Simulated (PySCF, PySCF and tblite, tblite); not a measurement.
# (CH3)3CCH2F (C₅H₁₁F): conformers and averaged spectra

Aim: find the conformers of (CH3)3CCH2F (C₅H₁₁F) (`CC(C)(C)CF`), weigh them, and average their properties.

Programs: PySCF 2.14.0 with density-fitted response routines of our own, and tblite 0.8.0. All values are computed, except where a source is named. Atoms count from 0 throughout.

## 1. The starting structure

17 atoms, charge 0, multiplicity 1; geometry from: MMFF94s geometry.

Bonds of the start (Å): C0–C1 1.55, C0–H6 1.09, C0–H7 1.10, C0–H8 1.09, C1–C2 1.53, C1–C3 1.53, C1–C4 1.54, C2–H10 1.09, C2–H11 1.10, C2–H9 1.09, C3–H12 1.08, C3–H13 1.10, C3–H14 1.09, C4–F5 1.37, C4–H15 1.10, C4–H16 1.09.

## 2. GFN2-xTB relaxation, conformer 1

What the job is given:

```
{"job": {"xc": "GFN2-xTB", "basis": "xTB", "kind": "relax"}, "charge": 0, "multiplicity": 1}
C      0.906600    -0.710900     1.045300
C      0.003000    -0.001000     0.001400
C      0.886900     0.510400    -1.139800
C     -1.021900    -0.996100    -0.548800
C     -0.719700     1.167600     0.687800
F     -1.514900     1.796700    -0.233400
H      1.433300    -1.551000     0.596300
H      0.310300    -1.088200     1.887100
H      1.650900    -0.023600     1.457900
H      1.412600    -0.306400    -1.627700
H      1.618200     1.232800    -0.786100
H      0.266400     1.010600    -1.904200
H     -1.672900    -0.533700    -1.280500
H     -1.659400    -1.391500     0.255900
H     -0.530700    -1.850600    -1.012700
H     -0.016800     1.910300     1.086500
H     -1.359000     0.836600     1.504900
```

Command:

```bash
> OMP_NUM_THREADS=1 python ens_run.py task.json out
```

One launch serves the whole session.

The program printed:

```text
step      E/eV     max force
  0    -573.00226    0.881
  1    -573.02473    0.230
  2    -573.02939    0.156
  3    -573.03377    0.168
  4    -573.03652    0.174
  5    -573.03886    0.095
  6    -573.03981    0.070
  7    -573.04029    0.054
  8    -573.04053    0.034
  9    -573.04053    0.034
 10    -573.04061    0.022
 11    -573.04072    0.022
 12    -573.04078    0.025
 13    -573.04089    0.022
 14    -573.04096    0.023
 15    -573.04105    0.022
 16    -573.04115    0.033
 17    -573.04127    0.033
 18    -573.04137    0.022
 19    -573.04143    0.016
 20    -573.04146    0.015
 21    -573.04149    0.015
 22    -573.04152    0.012
 23    -573.04155    0.012
 24    -573.04158    0.012
 25    -573.04161    0.017
 26    -573.04163    0.018
 27    -573.04166    0.015
 28    -573.04172    0.019
 29    -573.04179    0.023
 30    -573.04186    0.023
 31    -573.04191    0.011
 32    -573.04192    0.008
 33    -573.04193    0.009
 34    -573.04194    0.009
 35    -573.04195    0.006
 36    -573.04196    0.005
 37    -573.04196    0.005
 38    -573.04196    0.006
 39    -573.04197    0.006
 40    -573.04197    0.004
 41    -573.04197    0.005
 42    -573.04198    0.006
 43    -573.04198    0.008
 44    -573.04199    0.006
 45    -573.04199    0.003
```

Hardware: 1 thread of Arm Neoverse V2, shared host.

Gain 0.040 eV; displacement 0.03 Å root mean square.

## 3. Shieldings, conformer 1: KT2/pcSseg-1 in acetone

What the job is given:

```
{"job": {"xc": "KT2", "basis": "pcSseg-1", "solvent": "acetone", "kind": "nmr", "pop": true}, "charge": 0, "multiplicity": 1}
C      0.893955    -0.698079     1.053922
C      0.015694    -0.018314     0.002107
C      0.881552     0.509654    -1.143536
C     -1.017078    -1.008823    -0.539248
C     -0.710235     1.155217     0.670441
F     -1.520751     1.814905    -0.222301
H      1.422994    -1.537717     0.610199
H      0.290596    -1.070060     1.879209
H      1.628657    -0.001636     1.452174
H      1.383494    -0.312312    -1.648067
H      1.636747     1.197061    -0.768045
H      0.265480     1.036496    -1.868148
H     -1.675694    -0.514577    -1.249202
H     -1.622547    -1.412124     0.269759
H     -0.521231    -1.834623    -1.043462
H      0.000087     1.896479     1.051490
H     -1.358717     0.810483     1.482797
```

The program printed:

```text
coarse grid: 13336 points
cycle   1  E = -301.5270963082  dE =  3.170e-01  |g| = 7.331e-01  |ddm| = 3.352e+00
cycle   2  E = -301.3828232171  dE =  1.443e-01  |g| = 1.147e+00  |ddm| = 1.649e+00
cycle   3  E = -301.6373792593  dE = -2.546e-01  |g| = 1.062e-01  |ddm| = 1.108e+00
cycle   4  E = -301.6393148736  dE = -1.936e-03  |g| = 3.960e-02  |ddm| = 1.106e-01
cycle   5  E = -301.6396368925  dE = -3.220e-04  |g| = 7.932e-03  |ddm| = 3.893e-02
cycle   6  E = -301.6396487894  dE = -1.190e-05  |g| = 3.827e-03  |ddm| = 1.041e-02
cycle   7  E = -301.6396519789  dE = -3.190e-06  |g| = 3.707e-04  |ddm| = 3.282e-03
final grid: 126736 points
cycle   8  E = -301.6874766664  dE = -1.984e-04  |g| = 2.602e-02  |ddm| = 6.524e-02
cycle   9  E = -301.6872198719  dE =  2.568e-04  |g| = 4.682e-02  |ddm| = 5.668e-02
cycle  10  E = -301.6875887570  dE = -3.689e-04  |g| = 1.775e-03  |ddm| = 3.901e-02
cycle  11  E = -301.6875893802  dE = -6.232e-07  |g| = 4.333e-04  |ddm| = 1.600e-03
cycle  12  E = -301.6875894280  dE = -4.780e-08  |g| = 6.233e-05  |ddm| = 4.147e-04
cycle  13  E = -301.6875894287  dE = -7.350e-10  |g| = 2.577e-05  |ddm| = 7.645e-05
converged SCF energy = -301.6875894287

GIAO shielding tensors (ppm)
atom      isotropic    diamagn.    paramagn.     s11        s22        s33       span
  0 C      160.170     249.040     -88.870    141.684    148.460    190.366     48.683
  1 C      147.899     245.790     -97.891    142.512    147.505    153.681     11.169
  2 C      159.522     248.849     -89.326    137.928    152.391    188.248     50.321
  3 C      159.540     248.849     -89.308    137.945    152.406    188.271     50.326
  4 C       89.637     244.911    -155.274     54.597     80.576    133.738     79.141
  5 F      415.877     475.515     -59.638    389.658    409.218    448.755     59.096
  6 H       30.584      31.214      -0.630     27.376     28.210     36.165      8.789
  7 H       30.833      31.185      -0.352     26.894     28.362     37.242     10.348
  8 H       30.834      31.188      -0.354     26.894     28.366     37.243     10.349
  9 H       30.732      31.331      -0.598     27.158     28.783     36.256      9.098
 10 H       30.776      31.293      -0.517     27.138     27.861     37.329     10.190
 11 H       30.100      31.254      -1.154     26.037     28.721     35.542      9.505
 12 H       30.101      31.256      -1.155     26.035     28.724     35.544      9.509
 13 H       30.778      31.296      -0.518     27.138     27.866     37.330     10.192
 14 H       30.735      31.333      -0.598     27.157     28.788     36.260      9.103
 15 H       26.975      30.614      -3.639     22.497     28.385     30.045      7.548
 16 H       26.975      30.614      -3.638     22.499     28.382     30.044      7.545
```

It took 16 s on 1 thread of Arm Neoverse V2, shared host; peak memory 0.87 GiB.

In short: HOMO -7.34 eV, LUMO 0.61 eV; dipole 2.04 D.

The fields below are evaluated on a grid from the run's orbitals.

Frontier orbitals at KT2/pcSseg-1, with the share of their density that lies nearest to each atom:

```tsv
orbital	energy (eV)	lies on
HOMO	-7.34	F5 25 %; C1, C4 about 19 % each
LUMO	0.61	9 H atoms about 8 % each
```

ELF in a plane through or near 4 of the atoms.

Ten even steps from ' ' (0.00) to '@' (1.00):
```
                                                        
                                                        
                                                        
                      ..==####==..                      
                      ##@@@@@@@@##                      
                      **@@@@@@@@##                      
                      ..++%%@@##--..                    
                ....    ..++++--::                      
          ::++++++==--::--####++::    ..==--..          
        --%%@@@@@@##**%%##::::++--  ..**##**::..        
        --##@@@@@@##++%%##....++--  ::++##**::..        
          ::++++++==--::--####++::    ..==--..          
                ....    ..==++--::                      
                      ..++%%@@##--..                    
                      **@@@@@@@@**                      
                      ##@@@@@@@@**                      
                      ..==####==..                      
                                                        
                                                        
                                                        
```
The map spans 9.7 Å across and 9.5 Å up, centred on the molecule. Atoms in the plane (x, y in Å): C1 (0.0, 0.0), H6 (-2.2, 0.0), H10 (0.0, 2.2), H13 (0.0, -2.2).

On the surface of density 0.002 e/bohr³ the electrostatic potential runs from -1.17 V near F5 to 0.82 V near H15.

## 4. Single-point energy, conformer 1: PBE0/def2-SVP in acetone

The job, as its differences from that of step 3:

```diff
@@ -1,2 +1,2 @@
-{"job": {"xc": "KT2", "basis": "pcSseg-1", "solvent": "acetone", "kind": "nmr", "pop": true}, "charge": 0, "multiplicity": 1}
+{"job": {"xc": "PBE0", "basis": "def2-SVP", "solvent": "acetone", "kind": "sp"}, "charge": 0, "multiplicity": 1}
 C      0.893955    -0.698079     1.053922
```

The program printed:

```text
coarse grid: 13336 points
cycle   1  E = -296.3433485827  dE =  3.746e-01  |g| = 5.304e-01  |ddm| = 3.832e+00
cycle   2  E = -296.3255298984  dE =  1.782e-02  |g| = 6.351e-01  |ddm| = 1.075e+00
cycle   3  E = -296.4019405345  dE = -7.641e-02  |g| = 5.180e-02  |ddm| = 5.992e-01
cycle   4  E = -296.4023531242  dE = -4.126e-04  |g| = 2.431e-02  |ddm| = 6.514e-02
cycle   5  E = -296.4024837565  dE = -1.306e-04  |g| = 3.520e-03  |ddm| = 2.660e-02
cycle   6  E = -296.4024861616  dE = -2.405e-06  |g| = 1.393e-03  |ddm| = 4.513e-03
final grid: 126736 points
cycle   7  E = -296.4470027158  dE = -4.137e-05  |g| = 9.731e-03  |ddm| = 3.503e-02
cycle   8  E = -296.4469918486  dE =  1.087e-05  |g| = 1.209e-02  |ddm| = 2.283e-02
cycle   9  E = -296.4470267409  dE = -3.489e-05  |g| = 9.925e-04  |ddm| = 1.249e-02
cycle  10  E = -296.4470269145  dE = -1.736e-07  |g| = 1.778e-04  |ddm| = 1.022e-03
cycle  11  E = -296.4470269200  dE = -5.415e-09  |g| = 4.233e-05  |ddm| = 1.744e-04
cycle  12  E = -296.4470269203  dE = -3.590e-10  |g| = 1.641e-05  |ddm| = 5.084e-05
converged SCF energy = -296.4470269203
```

Run time: 5.6 s. Hardware: 1 thread of Arm Neoverse V2, shared host; peak memory 0.7 GiB.

In short: HOMO -8.65 eV, LUMO 1.85 eV; dipole 2.02 D.

## 5. Couplings, conformer 1: B3LYP/pcJ-1+6-31G*

The job, as its differences from that of step 4:

```diff
@@ -1,2 +1,2 @@
-{"job": {"xc": "PBE0", "basis": "def2-SVP", "solvent": "acetone", "kind": "sp"}, "charge": 0, "multiplicity": 1}
+{"job": {"xc": "B3LYP", "basis": {"default": "6-31G*", "H": "pcJ-1", "F": "pcJ-1"}, "nuclei": ["H", "F", "P", "Si", "B"], "kind": "j"}, "charge": 0, "multiplicity": 1}
 C      0.893955    -0.698079     1.053922
```

The program printed:

```text
coarse grid: 13336 points
cycle   1  E = -296.9718337467  dE =  3.739e-01  |g| = 6.135e-01  |ddm| = 3.085e+00
cycle   2  E = -296.9260129283  dE =  4.582e-02  |g| = 8.158e-01  |ddm| = 1.084e+00
cycle   3  E = -297.0512074885  dE = -1.252e-01  |g| = 7.076e-02  |ddm| = 6.068e-01
cycle   4  E = -297.0518937073  dE = -6.862e-04  |g| = 3.444e-02  |ddm| = 6.707e-02
cycle   5  E = -297.0521263763  dE = -2.327e-04  |g| = 5.592e-03  |ddm| = 3.010e-02
cycle   6  E = -297.0521320900  dE = -5.714e-06  |g| = 2.315e-03  |ddm| = 6.921e-03
final grid: 126736 points
cycle   7  E = -297.0240399190  dE = -7.652e-05  |g| = 1.008e-02  |ddm| = 2.665e-02
cycle   8  E = -297.0240186303  dE =  2.129e-05  |g| = 1.427e-02  |ddm| = 2.068e-02
cycle   9  E = -297.0240634821  dE = -4.485e-05  |g| = 1.149e-03  |ddm| = 1.240e-02
cycle  10  E = -297.0240636800  dE = -1.979e-07  |g| = 3.224e-04  |ddm| = 9.430e-04
cycle  11  E = -297.0240636985  dE = -1.846e-08  |g| = 5.749e-05  |ddm| = 2.645e-04
cycle  12  E = -297.0240636991  dE = -6.150e-10  |g| = 2.362e-05  |ddm| = 5.893e-05
converged SCF energy = -297.0240636991

Indirect spin-spin couplings (Hz)
  i      j    bonds     total        FC       PSO       DSO        SD
  5 F    6 H    4      8.983     9.735     0.646    -1.439     0.041
  5 F    7 H    4     -1.399    -0.739     0.319    -1.076     0.097
  5 F    8 H    4     -1.404    -0.744     0.320    -1.076     0.096
  5 F    9 H    4      2.137     2.568     0.967    -1.275    -0.124
  5 F   11 H    4      2.770     2.575    -0.836     1.207    -0.176
  5 F   12 H    4      2.798     2.601    -0.834     1.208    -0.178
  5 F   14 H    4      2.137     2.568     0.966    -1.274    -0.124
  5 F   15 H    2     54.428    49.004     9.851    -0.996    -3.431
  5 F   16 H    2     54.407    48.981     9.852    -0.996    -3.430
  6 H    7 H    2    -14.138   -13.691     1.959    -2.406         -
  6 H    8 H    2    -14.149   -13.703     1.959    -2.405         -
  6 H    9 H    4      0.221    -0.162    -0.947     1.330         -
  6 H   10 H    4     -0.350    -0.204     0.284    -0.430         -
  6 H   11 H    4     -0.414     0.066     1.064    -1.544         -
  6 H   12 H    4     -0.411     0.069     1.065    -1.545         -
  6 H   13 H    4     -0.348    -0.204     0.280    -0.424         -
  6 H   14 H    4      0.220    -0.163    -0.947     1.330         -
  6 H   15 H    4     -0.767    -0.316     1.024    -1.475         -
  6 H   16 H    4     -0.766    -0.315     1.023    -1.474         -
  7 H    8 H    2    -13.169   -12.727     1.951    -2.393         -
  7 H    9 H    4     -0.509    -0.029     1.076    -1.556         -
  7 H   10 H    4     -0.273     0.200     1.064    -1.537         -
  7 H   11 H    4      3.304     3.848     1.330    -1.874         -
  7 H   12 H    4     -0.391     0.075     1.029    -1.496         -
  7 H   13 H    4      0.297    -0.127    -1.057     1.481         -
  7 H   14 H    4     -0.416    -0.230     0.373    -0.558         -
  7 H   15 H    4     -0.317    -0.190     0.260    -0.386         -
  7 H   16 H    4      0.325    -0.138    -1.123     1.586         -
  8 H    9 H    4     -0.413    -0.229     0.369    -0.552         -
  8 H   10 H    4      0.301    -0.124    -1.057     1.482         -
  8 H   11 H    4     -0.385     0.081     1.030    -1.497         -
  8 H   12 H    4      3.302     3.846     1.330    -1.874         -
  8 H   13 H    4     -0.272     0.201     1.065    -1.538         -
  8 H   14 H    4     -0.513    -0.033     1.076    -1.555         -
  8 H   15 H    4      0.325    -0.138    -1.122     1.585         -
  8 H   16 H    4     -0.318    -0.189     0.263    -0.392         -
  9 H   10 H    2    -13.590   -13.154     1.923    -2.360         -
  9 H   11 H    2    -13.879   -13.444     1.871    -2.307         -
  9 H   12 H    4     -0.379    -0.224     0.279    -0.434         -
  9 H   13 H    4     -0.262     0.205     1.054    -1.522         -
  9 H   14 H    4      0.342    -0.093    -1.055     1.490         -
  9 H   15 H    4     -0.401     0.060     1.059    -1.520         -
  9 H   16 H    4      2.186     2.743     1.341    -1.898         -
 10 H   11 H    2    -13.766   -13.342     1.817    -2.241         -
 10 H   12 H    4     -0.436     0.049     1.077    -1.563         -
 10 H   13 H    4      3.466     4.012     1.341    -1.887         -
 10 H   14 H    4     -0.257     0.210     1.055    -1.523         -
 10 H   15 H    4      0.288    -0.156    -1.144     1.588         -
 10 H   16 H    4     -0.391     0.115     1.073    -1.578         -
 11 H   12 H    4      0.276    -0.126    -1.114     1.516         -
 11 H   13 H    4     -0.432     0.053     1.078    -1.563         -
 11 H   14 H    4     -0.377    -0.224     0.275    -0.428         -
 11 H   15 H    4     -0.338    -0.187     0.251    -0.402         -
 11 H   16 H    4     -0.881    -0.342     1.246    -1.784         -
 12 H   13 H    2    -13.771   -13.348     1.817    -2.240         -
 12 H   14 H    2    -13.875   -13.440     1.872    -2.308         -
 12 H   15 H    4     -0.879    -0.340     1.246    -1.785         -
 12 H   16 H    4     -0.336    -0.187     0.247    -0.395         -
 13 H   14 H    2    -13.599   -13.163     1.923    -2.359         -
 13 H   15 H    4     -0.392     0.113     1.072    -1.578         -
 13 H   16 H    4      0.286    -0.157    -1.143     1.586         -
 14 H   15 H    4      2.191     2.748     1.341    -1.898         -
 14 H   16 H    4     -0.399     0.062     1.060    -1.521         -
 15 H   16 H    2     -9.292    -8.717     1.353    -1.928         -
```

It took 25 s on 1 thread of Arm Neoverse V2, shared host; peak memory 0.91 GiB.

This run: HOMO -8.55 eV, LUMO 1.12 eV; dipole 1.72 D.

## 6. The ensemble: properties at KT2/pcSseg-1 in acetone

What the job is given:

```
{"job": {"study": "conf", "smiles": "CC(C)(C)CF", "search": {"seed": 3260, "n_embed": 60, "ff_keep": 14, "window": 3.0, "nmax": 10, "temps": [250, 273.15, 298.15, 323.15, 373.15], "t_ref": 298.15, "order": 0.0005}, "level": {"nmr": {"xc": "KT2", "basis": "pcSseg-1", "solvent": "acetone"}, "sp": {"xc": "PBE0", "basis": "def2-SVP", "solvent": "acetone"}, "j": {"xc": "B3LYP", "basis": {"default": "6-31G*", "H": "pcJ-1", "F": "pcJ-1"}, "nuclei": ["H", "F", "P", "Si", "B"]}}, "kind": "conf"}, "charge": 0, "multiplicity": 1}
C      0.893955    -0.698079     1.053922
C      0.015694    -0.018314     0.002107
C      0.881552     0.509654    -1.143536
C     -1.017078    -1.008823    -0.539248
C     -0.710235     1.155217     0.670441
F     -1.520751     1.814905    -0.222301
H      1.422994    -1.537717     0.610199
H      0.290596    -1.070060     1.879209
H      1.628657    -0.001636     1.452174
H      1.383494    -0.312312    -1.648067
H      1.636747     1.197061    -0.768045
H      0.265480     1.036496    -1.868148
H     -1.675694    -0.514577    -1.249202
H     -1.622547    -1.412124     0.269759
H     -0.521231    -1.834623    -1.043462
H      0.000087     1.896479     1.051490
H     -1.358717     0.810483     1.482797
```

The program printed:

```text
conformer  sym    E(xTB)   E(DFT)   G(298.15 K)  weight  dipole/D
    1     Cs      0.000    0.000    0.000   1.0000    2.024

mean shielding (ppm) by class
class atoms           250 K   273.15 K   298.15 K   323.15 K   373.15 K
  0 C  0,2,3        159.744    159.744    159.744    159.744    159.744
  1 C  1            147.899    147.899    147.899    147.899    147.899
  2 C  4             89.637     89.637     89.637     89.637     89.637
  3 F  5            415.877    415.877    415.877    415.877    415.877
  4 H  6,7,8         30.608     30.608     30.608     30.608     30.608
  5 H  15,16         26.975     26.975     26.975     26.975     26.975
```

The search (ETKDG and KDG, MMFF94s, GFN2-xTB) embedded 60 structures, kept 1 distinct ones after the force field and 1 after xTB; 1 was carried on (window 3.0 kcal/mol at the search's own energies). Energies: PBE0/def2-SVP in acetone with D3(BJ).

Conformer by conformer (298 K):

```tsv
no.	group	mirror pair	ΔE xTB	ΔE DFT	ΔG	weight (%)	μ (D)	C0–C1–C4–F5 (°)	A, B, C (GHz)
1	Cs	no	0.00	0.00	0.00	100.0	2.02	180	4.45, 2.58, 2.58
```

Energies in kcal/mol. ΔG holds xTB vibrations and rotation, symmetry numbers and mirror pairs.

Shifts against references run at the same level ($^{1}$H TMS 31.60, $^{13}$C TMS 186.4 ppm of shielding), by class of atoms, at 298 K:

```tsv
atoms	environment	average
C4	sp3 CH2 bonded to F	96.8
C1	quaternary sp3 carbon	38.5
C0, C2, C3	methyl carbon	26.7
H15, H16	hydrogen on an sp3 CH2 bonded to F	4.62
H6, H7, H8 and 6 more	hydrogen on a methyl carbon	0.99
F5	fluorine on an sp3 carbon	415.9 (σ)
```

Couplings (Hz, B3LYP/pcJ-1+6-31G*; one pair named for each class), from conformers that hold 100 % of the weight:

```tsv
pair	bonds	average
F5–H15	2	54.4
H6–H7	2	-13.8
H15–H16	2	-9.3
F5–H6	4	1.8
```

Effective distances for nuclear Overhauser effects, ⟨r⁻⁶⟩^(−1/6) over all pairs of two classes (Å): H6···H15 3.04.

## 7. Summary of results

| quantity | value |
| --- | --- |
| conformers | 1; the first in weight is no. 1 (Cs), 100 % at 298 K |
| root-mean-square dipole | 2.02 D |
| averaged $^{13}$C shifts (KT2/pcSseg-1 in acetone) | 96.8, 38.5, 26.7 ppm |
| averaged $^{1}$H shifts (KT2/pcSseg-1 in acetone) | 4.62, 0.99 ppm |

In words: The search found one conformer in the window, so the averages are its own values.
